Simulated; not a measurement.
Isomers of C4H8. Isolated molecules, 0 K electronic values unless said otherwise. One relaxed conformer stands for each flexible species; it need not be the lowest. Strings in code marks are SMILES.

Quantity: electronic energy of isomers of C4H8 relative to `C=C(C)C`, in kcal/mol.

A: `C=CCC` (C–C–C–C torsion 120°)
B: `C1CCC1`
C: `C/C=C\C`
D: `CC1CC1`
E: `C/C=C/C`

Task: Rank these by electronic energy of isomers of C4H8 relative to `C=C(C)C` (lowest first), as frozen-core MP2/cc-pVTZ // CAM-B3LYP-D3(BJ)/def2-TZVP gives it.

Result: E (1.35 kcal/mol), C (2.45 kcal/mol), A (3.91 kcal/mol), D (6.83 kcal/mol), B (7.32 kcal/mol)
